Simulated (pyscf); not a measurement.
**1,1-elimination: F–C(F)(SiH₃)–O–SiH₃ → F–SiH₃ + F–C:–O–SiH₃ [singlet]**

Gas phase, singlet surface, charge 0. Bonds broken: Si1–C2, C2–F3. Bonds formed: Si1–F3. PySCF, gas phase, ωB97X-D3(BJ)/def2-SVP geometries.

Transition state (Å):

```xyz
12

Si    -0.5841     2.4345     0.9341
C     -0.7940     0.6505     0.0887
F     -0.7947     0.9151     1.9818
F     -1.9815     0.1024    -0.0805
O      0.1562    -0.1763    -0.1517
Si     0.0406    -1.9187    -0.1451
H     -1.9769     2.9562     0.9555
H      0.2615     2.9915     2.0384
H      0.0799     3.0977    -0.2532
H      1.4545    -2.3477    -0.1545
H     -0.6738    -2.3318    -1.3759
H     -0.6778    -2.3177     1.0856
```

One imaginary mode, 281i cm⁻¹; descent along it reached the two sides named.

```json
[
 {"bond": "Si1–C2", "change": "breaks", "reactant side (Å)": "1.923", "saddle": "1.985", "product side": "3.2"},
 {"bond": "C2–F3", "change": "breaks", "reactant side (Å)": "1.368", "saddle": "1.911", "product side": "2.8"},
 {"bond": "Si1–F3", "change": "forms", "reactant side (Å)": "2.7", "saddle": "1.858", "product side": "1.641"}
]
```

Electronic energies relative to the reactant's lowest minimum found (kcal/mol):

| level | barrier | reaction energy | reverse barrier |
|---|---|---|---|
| ωB97X-D3(BJ)/def2-TZVP | 29.8 | +19.2 | 10.6 |
| PBE/def2-TZVP | 24.9 | +18.8 | 6.1 |
| r²SCAN/def2-TZVP | 26.7 | +20.2 | 6.5 |
| B3LYP-D3(BJ)/def2-TZVP | 27.5 | +16.3 | 11.2 |
| PBE0-D3(BJ)/def2-TZVP | 29.9 | +22.8 | 7.0 |
| M06-2X/def2-TZVP | 31.8 | +17.6 | 14.2 |
| ωB97M-D3(BJ)/def2-TZVP | 27.9 | +15.2 | 12.8 |
| HF/def2-TZVP | 35.2 | +7.1 | 28.1 |

With ωB97M-D3(BJ)/def2-TZVP energies and thermal terms (ideal gas, 1 atm, RRHO with modes under 100 cm⁻¹ raised to 100, one conformer, R ln 2 for chiral ones without a mode under 150 cm⁻¹), in kcal/mol:

```json
[
 {"T (K)": "298", "ΔH‡": "26.9", "ΔG‡": "26.9", "ΔH": "+13.1", "ΔG": "+1.5"},
 {"T (K)": "600", "ΔH‡": "26.5", "ΔG‡": "27.0", "ΔH": "+12.3", "ΔG": "-10.0"},
 {"T (K)": "900", "ΔH‡": "26.0", "ΔG‡": "27.3", "ΔH": "+11.3", "ΔG": "-21.0"},
 {"T (K)": "1200", "ΔH‡": "25.4", "ΔG‡": "27.8", "ΔH": "+10.2", "ΔG": "-31.6"}
]
```

F–C(F)(SiH₃)–O–SiH₃ lies 79.3 kcal/mol over its isomer F–CH₂–SiH₂–O–SiH₂–F (electronic energy, ωB97M-D3(BJ)). One saddle was located; it need not be the lowest between these sides.
